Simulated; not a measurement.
Results at the PBE0-D4/def2-TZVP geometry: HOMO energy (PBE0/def2-TZVPP) -6.79 eV; HOMO energy (ωB97M-V/def2-TZVPP) -9.21 eV; size of the dipole moment (B3LYP/def2-TZVPP) 1.24 D.

Each molecule was computed in one conformer, which needn't be the lowest.

(1) Which molecule gave them?
A. `CCCCN`
B. `NCCO`
C. `CCNCC`
D. `CCC(=O)O`

Answers

(1) A. The others give `CCC(=O)O`: -8.09, -10.54, 1.63; `CCNCC`: -6.25, -8.63, 0.88; `NCCO`: -6.75, -9.18, 0.87.

B3LYP here is the variant with VWN-RPA as its local correlation; programs differ in this.

Wall-clock times of runs on species here: PBE0-D4/def2-TZVP vibrational analysis (3 runs), 1.8 to 4.9 min each. They ran on 2 to 4 threads of Arm Neoverse V1 or Arm Neoverse V2 (where recorded). Some shared hosts; development build.
